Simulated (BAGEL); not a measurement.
# singlet C3H2N+, step by step

We compute a single-point energy (singlet C3H2N+, HF/ANO-RCC-MB), then the energy (doublet C3H2N, CASPT2(3,3)/ANO-RCC-MB) of C3H2N. 

Program for the calculation: BAGEL 1.2.2.

7 further runs of the same task are left out: 5 that didn't finish, 2 set aside as unsound or not needed.

**1. The system as given**

C3H2N+: 6 atoms, total charge +1, spin state singlet. SMILES of the parent species: `C#CC=[N]`. The C3–H6 distance was set to 1.326 Å, away from the relaxed value. That shape belongs to the parent species and isn't relaxed for this state.

Bond lengths: C1–C2 1.200 Å, C2–C3 1.424 Å, C3–N4 1.226 Å, C1–H5 1.050 Å. Angles: C1–C2–C3 179.0°, C2–C3–N4 128.6°, C2–C1–H5 179.3°. A long bond or contact: C3–H6 1.326 Å.

**2. A single-point energy at HF/ANO-RCC-MB (DKH2, density fitting with svp-jkfit) (run 1)**

Input file input.json:

```json
{ "bagel": [

{
  "title": "molecule",
  "basis": "ano-rcc-mb.json",
  "df_basis": "svp-jkfit",
  "angstrom": false,
  "dkh": true,
  "geometry": [
    { "atom": "C", "xyz": [  1.98017598, -1.46703219, -1.83765850 ] },
    { "atom": "C", "xyz": [  0.43447449, -0.64148643, -0.39874544 ] },
    { "atom": "C", "xyz": [ -1.38724039,  0.30554982,  1.33993488 ] },
    { "atom": "N", "xyz": [ -2.74601016, -0.87791007,  2.79589327 ] },
    { "atom": "H", "xyz": [  3.31982172, -2.21107405, -3.09776568 ] },
    { "atom": "H", "xyz": [ -1.50393854,  2.80703698,  1.26269610 ] }
  ]
},
{
  "title": "hf",
  "charge": 1
},
{
  "title": "print",
  "file": "orbitals.molden",
  "orbitals": true
}

]}
```

The basis set ANO-RCC-MB is read from a file made from the Basis Set Exchange's data (not shown).

Run with:

```
$ BAGEL_NUM_THREADS=1 BAGEL input.json > input.out
```

Output:

```text
* using 1 threads per process

  ===============================================================
  ===============================================================

  *** Geometry ***

  { "atom" : "C", "xyz" : [      1.980176,     -1.467032,     -1.837659 ] },
  { "atom" : "C", "xyz" : [      0.434474,     -0.641486,     -0.398745 ] },
  { "atom" : "C", "xyz" : [     -1.387240,      0.305550,      1.339935 ] },
  { "atom" : "N", "xyz" : [     -2.746010,     -0.877910,      2.795893 ] },
  { "atom" : "H", "xyz" : [      3.319822,     -2.211074,     -3.097766 ] },
  { "atom" : "H", "xyz" : [     -1.503939,      2.807037,      1.262696 ] },

  Number of auxiliary basis functions:      338

  Since a DF basis is specified, we compute 2- and 3-index integrals:
    o Being stored without compression. Storage requirement is 0.001 GB

  Number of basis functions:       22
  Number of electrons      :       27

    * METHOD: MOLECULE                             0.11

  *** RHF ***

  === Nuclear Repulsion ===
    82.9296595630

      * DIIS with orbital gradients will be used.

  === RHF iteration (ano-rcc-mb.json) ===
      0       -168.44093415          0.02105099           0.00
      1       -168.50237082          0.01328236           0.00
      2       -168.52309242          0.00413957           0.00
      3       -168.52648565          0.00138841           0.00
      4       -168.52714323          0.00057193           0.00
      5       -168.52727504          0.00022526           0.00
      6       -168.52729416          0.00010366           0.00
      7       -168.52729843          0.00005462           0.00
      8       -168.52730016          0.00001891           0.00
      9       -168.52730033          0.00000824           0.00
     10       -168.52730035          0.00000298           0.00
     11       -168.52730035          0.00000115           0.00
     12       -168.52730035          0.00000035           0.00
     13       -168.52730035          0.00000018           0.00
     14       -168.52730035          0.00000011           0.00
     15       -168.52730035          0.00000007           0.00
     16       -168.52730035          0.00000004           0.00
     17       -168.52730035          0.00000003           0.00
     18       -168.52730035          0.00000001           0.00
     19       -168.52730035          0.00000001           0.00
    * SCF iteration converged.

    * Permanent dipole moment:
           (    0.151432,    -1.069679,    -0.071266) a.u.

    * METHOD: HF                                   0.20

    * METHOD: PRINT                                0.00

  ===============================================================
```

It took 0.54 s on 1 thread of Arm Neoverse V2, shared host; peak memory 0.14 GiB.

**3. Doublet neutral C3H2N: the energy at CASPT2(3,3)/ANO-RCC-MB (DKH2, density fitting with svp-jkfit, 2 states averaged) (run 2)**

Input file calc.json:

```json
{ "bagel" : [

{
  "title" : "molecule",
  "basis" : "ano-rcc-mb.json",
  "df_basis" : "svp-jkfit",
  "dkh" : true,
  "geometry" : [
    { "atom" : "C", "xyz" : [     1.98017598,    -1.46703219,    -1.83765850 ] },
    { "atom" : "C", "xyz" : [     0.43447449,    -0.64148643,    -0.39874544 ] },
    { "atom" : "C", "xyz" : [    -1.38724039,     0.30554982,     1.33993488 ] },
    { "atom" : "N", "xyz" : [    -2.74601016,    -0.87791007,     2.79589327 ] },
    { "atom" : "H", "xyz" : [     3.31982172,    -2.21107405,    -3.09776568 ] },
    { "atom" : "H", "xyz" : [    -1.50393854,     2.80703698,     1.26269610 ] }
  ]
},

{
  "title" : "hf",
  "charge" : 1
},

{
  "title" : "casscf",
  "nstate" : 2,
  "nact" : 3,
  "nclosed" : 12,
  "nspin" : 1,
  "active" : [8, 14, 18],
  "maxiter" : 200,
  "natocc" : true
},

{
  "title" : "print",
  "file" : "orbitals.molden",
  "orbitals" : true
},

{
  "title" : "smith",
  "method" : "caspt2",
  "ms" : true,
  "xms" : true,
  "sssr" : true,
  "shift" : 0.3,
  "shift_imag" : true,
  "ncore" : 4
}

]}
```

The basis set ANO-RCC-MB is read from a file made from the Basis Set Exchange's data (not shown).

Run with:

```
$ BAGEL_NUM_THREADS=1 BAGEL calc.json > calc.out
```

Output:

```text
* using 1 threads per process

  ===============================================================
  ===============================================================

  *** Geometry ***

  { "atom" : "C", "xyz" : [      1.980176,     -1.467032,     -1.837659 ] },
  { "atom" : "C", "xyz" : [      0.434474,     -0.641486,     -0.398745 ] },
  { "atom" : "C", "xyz" : [     -1.387240,      0.305550,      1.339935 ] },
  { "atom" : "N", "xyz" : [     -2.746010,     -0.877910,      2.795893 ] },
  { "atom" : "H", "xyz" : [      3.319822,     -2.211074,     -3.097766 ] },
  { "atom" : "H", "xyz" : [     -1.503939,      2.807037,      1.262696 ] },

  Number of auxiliary basis functions:      338

  Since a DF basis is specified, we compute 2- and 3-index integrals:
    o Being stored without compression. Storage requirement is 0.001 GB

  Number of basis functions:       22
  Number of electrons      :       27

    * METHOD: MOLECULE                             0.11

  *** RHF ***

  === Nuclear Repulsion ===
    82.9296595630

      * DIIS with orbital gradients will be used.

  === RHF iteration (ano-rcc-mb.json) ===
      0       -168.44093415          0.02105099           0.00
      1       -168.50237082          0.01328236           0.00
      2       -168.52309242          0.00413957           0.00
[... 16 lines of this table left out ...]
     19       -168.52730035          0.00000001           0.00
    * SCF iteration converged.

    * Permanent dipole moment:
           (    0.151432,    -1.069679,    -0.071266) a.u.

    * METHOD: HF                                   0.20

  ---------------------------
      CASSCF calculation
  ---------------------------

    ==== Active orbitals : =====
         Orbital 8
         Orbital 14
         Orbital 18
    ============================

    * nstate   :      2
    * nclosed  :     12
    * nact     :      3
    * nvirt    :      7
  === CASSCF iteration (ano-rcc-mb.json) ===

    * Using the second-order algorithm

      0  0      -168.86416390     3.38e-02      0.00
      0  1      -168.48887162     0.00e+00      0.00

[... 58 lines of this table left out ...]
     20  1      -168.80303926     0.00e+00      0.02

    * Second-order optimization converged. *

     guess   0:   closed 1..                  open .1.
     guess   1:   closed .1.                  open 1..

  === FCI iteration ===

      0  0      -168.93797285     5.21e-02      0.00
      0  1      -168.76081631     3.03e-02      0.00

[... 7 lines of this table left out ...]
      3  1 *    -168.80303926     9.32e-16      0.00

     * ci vector, state   0, <S^2> = 0.7500
       2a.     0.9707434009
       .a2     0.2166426917
       aba    -0.0807607059
       baa    -0.0620570068

     * ci vector, state   1, <S^2> = 0.7500
       a2.    -0.7359361326
       2.a     0.6197790998
       .2a    -0.2001729245
       a.2     0.1849396488

    * METHOD: CASSCF                               0.64

    * METHOD: PRINT                                0.00

  === SMITH program ===

    * freezing 4 orbitals
    * SS-SR internal contraction is used

    * Approximate memory requirement for SMITH calulation per MPI process:
      o Storage requirement for T-amplitude, lambda, and residual is 0.00 GB
      o Storage requirement for MO integrals is 0.00 GB

  ++ State-averaged Fock matrix over basis states ++

                         0                   1
     0       -1.0224688276       -0.0000042887
     1       -0.0000042887       -0.7730073010

  ++ Extended multi-state CASPT2 (XMS-CASPT2) rotation matrix ++

                         0                   1
     0       -0.9999999999        0.0000171919
     1       -0.0000171919       -0.9999999999

  ++ Reference energies in XMS basis ++

                         0                   1
     0     -168.9748582433        0.0000029539
     1        0.0000029539     -168.8030392596

    * Calculating and saving rdm4f

    * Zeroth order energy : state  0       -1.0224688277
    * Zeroth order energy : state  1       -0.7730073010

    * CASPT2 iteration is performed using orthogonal basis

      -------------------------------------------  CASPT2 iteration  ---------------------------------------------------
       #      aibj      arbs      arbi      airj      risj      airs      arst      rist         Etot      error   time
      ------------------------------------------------------------------------------------------------------------------

       0  -0.13484  -0.00056  -0.01454  -0.01513  -0.00262  -0.02535  -0.00327  -0.00289   -0.1991982  0.0028040   0.01
       1  -0.13508  -0.00057  -0.01460  -0.01520  -0.00265  -0.02549  -0.00329  -0.00291   -0.1997881  0.0002919   0.00
       2  -0.13508  -0.00057  -0.01461  -0.01520  -0.00265  -0.02548  -0.00329  -0.00290   -0.1997952  0.0000339   0.00
[... 7 lines of this table left out ...]
       4  -0.13471  -0.00220  -0.01537  -0.01479  -0.00369  -0.01733  -0.00305  -0.00200   -0.1931440  0.0000004   0.00

      ------------------------------------------------------------------------------------------------------------------

    * CASPT2 energy : state  0     -169.1801725589
        w/o shift correction       -169.1746534851
        reference weight              0.9059646426

    * CASPT2 energy : state  1     -169.0024226900
        w/o shift correction       -168.9961832635
        reference weight              0.9057564984

    * MS-CASPT2 Heff
           -169.1801725589       -0.0000023001
             -0.0000023001     -169.0024226900

    * MS-CASPT2 rotation matrix
             -0.9999999999        0.0000129402
             -0.0000129402       -0.9999999999

    * XMS-CASPT2 rotation matrix
              0.9999999995       -0.0000301321
              0.0000301321        0.9999999995

    * MS-CASPT2 energy : state  0     -169.1801725589
    * MS-CASPT2 energy : state  1     -169.0024226900

    * METHOD: SMITH                                0.11

  ===============================================================
```

Wall time 1.3 s (1 thread of Arm Neoverse V2, shared host); peak memory 0.14 GiB.

**4. What came out**

| quantity | value |
| --- | --- |
| run 1, HF/ANO-RCC-MB: total energy | -168.52730 Eh |
| run 1, HF/ANO-RCC-MB: HOMO energy | -19.60 eV |
| run 1, HF/ANO-RCC-MB: LUMO energy | -8.97 eV |
| run 1, HF/ANO-RCC-MB: HOMO–LUMO gap | 10.63 eV |
| doublet neutral C3H2N: energy of the lowest of 2 roots | -169.18017 Eh |
| doublet neutral C3H2N: lowest excitation energy within this active space | 4.84 eV |

In words: The orbitals (doublet neutral C3H2N) are averaged over several states, so each root lies above its own optimum (it can stand above Hartree-Fock), and forces and dipoles share that bias. Excitation energies in a minimal basis are rough.
